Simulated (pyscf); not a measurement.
## Elimination: H₃C–Ga(OH)–OH → methane (CH₄) + O=Ga–OH

Gas phase, singlet surface, charge 0. Bonds broken: C1–Ga2, O3–H8. Bonds formed: C1–H8. Structures and frequencies: ωB97X-D3(BJ)/def2-SVP in PySCF. MP2 and CC: frozen core, UHF for open shells. ΔMP2 is the change of the MP2 total energy from the triple- to the quadruple-zeta basis.

Transition state (Å):

```xyz
9

C      0.3689     0.1963    -0.0410
Ga    -1.7876    -0.3728    -0.5855
O     -1.1923    -1.9585    -0.3989
O     -2.8472     1.0001    -0.8686
H      1.3350    -0.2804     0.1955
H      0.1287     0.8463     0.8174
H      0.5502     0.8111    -0.9396
H     -0.1722    -1.0262    -0.1456
H     -2.4351     1.8680    -0.7871
```

One imaginary mode, 1623i cm⁻¹; descent along it reached the two sides named, in the forms told below.

```csv
bond,change,reactant side (Å),saddle,product side
C1–Ga2,breaks,1.956,2.296,3.1
O3–H8,breaks,0.962,1.405,2.8
C1–H8,forms,3.4,1.341,1.101
```

Electronic energies relative to the reactant's lowest structure found, which keeps one small imaginary mode (29i cm⁻¹) and so isn't a strict minimum (eV):

```json
[
 {"level": "ωB97X-D3(BJ)/def2-TZVP", "barrier": "3.42", "reaction energy": "+2.38", "reverse barrier": "1.03"},
 {"level": "PBE/def2-TZVP", "barrier": "2.90", "reaction energy": "+1.90", "reverse barrier": "1.00"},
 {"level": "r²SCAN/def2-TZVP", "barrier": "3.12", "reaction energy": "+2.16", "reverse barrier": "0.96"},
 {"level": "B3LYP-D3(BJ)/def2-TZVP", "barrier": "3.25", "reaction energy": "+2.10", "reverse barrier": "1.15"},
 {"level": "PBE0-D3(BJ)/def2-TZVP", "barrier": "3.24", "reaction energy": "+2.31", "reverse barrier": "0.93"},
 {"level": "M06-2X/def2-TZVP", "barrier": "3.44", "reaction energy": "+2.52", "reverse barrier": "0.92"},
 {"level": "ωB97M-D3(BJ)/def2-TZVP", "barrier": "3.36", "reaction energy": "+2.29", "reverse barrier": "1.07"},
 {"level": "HF/def2-TZVP", "barrier": "4.18", "reaction energy": "+2.65", "reverse barrier": "1.54"},
 {"level": "MP2/def2-QZVPP", "barrier": "3.25", "reaction energy": "+2.14", "reverse barrier": "1.11"},
 {"level": "CCSD/def2-TZVPP", "barrier": "3.55", "reaction energy": "+2.39", "reverse barrier": "1.16"},
 {"level": "CCSD(T)/def2-TZVPP", "barrier": "3.36", "reaction energy": "+2.26", "reverse barrier": "1.11"},
 {"level": "CCSD(T)/def2-TZVPP + ΔMP2(QZVPP)", "barrier": "3.38", "reaction energy": "+2.28", "reverse barrier": "1.11"}
]
```

With CCSD(T)/def2-TZVPP + ΔMP2(QZVPP) energies and thermal terms (ideal gas, 1 atm, RRHO with modes under 100 cm⁻¹ raised to 100, one conformer, R ln 2 for chiral ones without a mode under 150 cm⁻¹), in eV:

```csv
T (K),ΔH‡,ΔG‡,ΔH,ΔG
298,3.23,3.22,+2.22,+1.85
600,3.21,3.22,+2.17,+1.48
900,3.19,3.22,+2.11,+1.15
1200,3.18,3.24,+2.06,+0.84
```

On the reactant side the descent ends in a point that may be a rotor saddle (no frequency run), 0.09 eV over the lowest structure found and 3.32 eV under the saddle at ωB97X-D3(BJ)/def2-TZVP. At the saddle there is also a short Ga–H contact that neither side keeps. The same reactants have a lower exit, to H₃C–Ga=O + H₂O (highest point, the separated products, at +2.64 eV at ωB97M-D3(BJ)/def2-TZVP, against +3.36 eV here). One saddle was located; it need not be the lowest between these sides. The CCSD(T) − MP2 part came from the unnamed code, without density fitting, on the same reference. The frozen core leaves the outer d or s,p core shells of the metals and heavy elements correlated in the MP2 and CC values, and def2-TZVPP describes them poorly, which can shift differences by a few kcal/mol. Elements up to Kr have no core potential and no relativistic terms here.
